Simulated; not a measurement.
Related cells compared by their volume per atom.

Cell A: C (R-3, within a small distortion of R-3c), separate narrow tubes packed side by side, 12 atoms in the cell; this is a structure built by hand that this text hasn't matched to a measured one, k-point mesh 12×12×12 on the run's own vectors.
```
CELL_PARAMETERS angstrom
      0.00000     0.00000     4.21578
     -5.48118    -3.16456    -1.40526
      5.48118    -3.16456    -1.40526
ATOMIC_POSITIONS crystal
  C  0.70301 0.12003 0.23995
  C  0.29699 0.87997 0.76005
  C  0.58299 0.11992 0.87997
  C  0.41701 0.88008 0.12003
  C  0.46306 0.76005 0.88008
  C  0.53694 0.23995 0.11992
  C  0.08310 0.88014 0.12009
  C  0.91690 0.11986 0.87991
  C  0.20296 0.23995 0.11986
  C  0.79704 0.76005 0.88014
  C  0.96301 0.87991 0.76005
  C  0.03699 0.12009 0.23995
```

Cell B: C (P4₁2₁2), 12 atoms in the cell; this is a structure built by hand that this text hasn't matched to a measured one, k-point mesh 10×10×10 on the run's own vectors.
```yaml
crystal:
  lattice:
    - [3.80193, 0.00000, 0.00000]
    - [0.00000, 3.80193, 0.00000]
    - [0.00000, 0.00000, 4.68113]
  atoms:
    - { symbol: C, position: [0.92431, 0.07569, 0.75000] }
    - { symbol: C, position: [0.42431, 0.42431, 0.00000] }
    - { symbol: C, position: [0.07569, 0.92431, 0.25000] }
    - { symbol: C, position: [0.57569, 0.57569, 0.50000] }
    - { symbol: C, position: [0.62087, 0.16669, 0.53360] }
    - { symbol: C, position: [0.33331, 0.12087, 0.78360] }
    - { symbol: C, position: [0.37913, 0.83331, 0.03360] }
    - { symbol: C, position: [0.66669, 0.87913, 0.28360] }
    - { symbol: C, position: [0.12087, 0.33331, 0.21640] }
    - { symbol: C, position: [0.83331, 0.37913, 0.96640] }
    - { symbol: C, position: [0.87913, 0.66669, 0.71640] }
    - { symbol: C, position: [0.16669, 0.62087, 0.46640] }
```

Plane-wave PAW calculations with the program, its default PAW set. Each column's cells are at rest at that level, without a dispersion correction. The spacing between the tubes of cell A rests on weak forces that plain PBE largely misses, so its PBE volume isn't a reliable packing density. The structures are the rest points that the relaxations reached, not proven lowest. The meshes named are those of the closing points.

Values (Å³):

| cell | PBE | r2SCAN (own geometry) |
|---|---|---|
| A | 12.19 | 9.38 |
| B | 5.64 | 5.61 |

With PBE the value of A exceeds that of B by 6.55 Å³. With r2SCAN (own geometry) the value of A exceeds that of B by 3.77 Å³.
